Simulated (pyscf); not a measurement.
`[NH2][Ti]([NH2])([NH2])[NH2]` + `[CH3][NH][CH3]` -> `[CH3][N]([CH3])[Ti]([NH2])([NH2])[NH2]` + `[NH3]`, a four-centre exchange (singlet surface; N–Ti, H–N broken, N–Ti, H–N formed). Structures and frequencies: ωB97X-D3(BJ)/def2-SVP in PySCF. Energies in kcal/mol from the separated reactants.

Small-basis levels: PySCF, no dispersion term, spherical d functions. AM1 to PM7: differences of heats of formation from MOPAC. GFN2-xTB: tblite. Cost: rough CPU time at the saddle relative to B3LYP/6-31G*+LANL2DZ, from one job on a shared machine.

```json
[
 {"level": "HF/STO-3G", "barrier": "-6.3", "reaction energy": "+2.2", "cost": "0.03"},
 {"level": "HF/6-31G*+LANL2DZ", "barrier": "…", "reaction energy": "+2.1", "cost": "0.1"},
 {"level": "MP2/6-31G*+LANL2DZ", "barrier": "2.4", "reaction energy": "-6.0", "cost": "0.1"},
 {"level": "SVWN5/6-31G*+LANL2DZ", "barrier": "-9.6", "reaction energy": "-3.0", "cost": "1"},
 {"level": "BP86/6-31G*+LANL2DZ", "barrier": "7.5", "reaction energy": "-1.2", "cost": "1"},
 {"level": "PBE/6-31G*+LANL2DZ", "barrier": "4.9", "reaction energy": "-1.6", "cost": "1"},
 {"level": "B3LYP/STO-3G", "barrier": "-24.2", "reaction energy": "+1.1", "cost": "0.5"},
 {"level": "B3LYP/3-21G", "barrier": "-7.6", "reaction energy": "+2.5", "cost": "0.7"},
 {"level": "B3LYP/6-31G*+LANL2DZ", "barrier": "…", "reaction energy": "-0.1", "cost": "1"},
 {"level": "PBE/def2-SVP", "barrier": "0.7", "reaction energy": "-3.1", "cost": "3"},
  {"level": "GFN2-xTB", "barrier": "-5.2", "reaction energy": "-7.4", "cost": "–"},
  {"level": "PM7", "barrier": "43.3", "reaction energy": "-3.1", "cost": "–"},
 {"level": "ωB97M-D3(BJ)/def2-TZVP", "barrier": "…", "reaction energy": "-2.1", "cost": "–"}
]
```

Q: What belongs in the gaps?

A: 
- HF/6-31G*+LANL2DZ, barrier: 22.5
- B3LYP/6-31G*+LANL2DZ, barrier: 11.6
- ωB97M-D3(BJ)/def2-TZVP, barrier: 7.0

Against the last row the barrier runs from -31.2 (B3LYP/STO-3G) to +36.4 kcal/mol (PM7). At HF/STO-3G, SVWN5/6-31G*+LANL2DZ, B3LYP/STO-3G, B3LYP/3-21G, GFN2-xTB this geometry lies under one side, so the entry may be no barrier of that level: it is a single point on another level's saddle. ωB97M-D3(BJ)/def2-TZVP has limits of its own. On the reactant side the descent ends in an adduct with a N–Ti contact, 7.5 kcal/mol under the separated species and 11.7 kcal/mol under the saddle at ωB97X-D3(BJ)/def2-TZVP. On the product side the descent ends in an adduct with a N–Ti contact (not fully relaxed), 11.1 kcal/mol under the separated species and 18.9 kcal/mol under the saddle at ωB97X-D3(BJ)/def2-TZVP. What is counted as formed (N–Ti) is already present as a longer contact in the reactant adduct; forming that adduct is a step of its own. What is counted as broken (N–Ti) persists as a longer contact in the product adduct; parting that adduct is a step of its own. At ωB97X-D3(BJ) the barrier from the zero used here is 4.2 kcal/mol. H₃C–NH–CH₃ lies 7.8 kcal/mol over its isomer H₃C–CH₂–NH₂ (electronic energy, ωB97M-D3(BJ)). One saddle was located; it need not be the lowest between these sides.
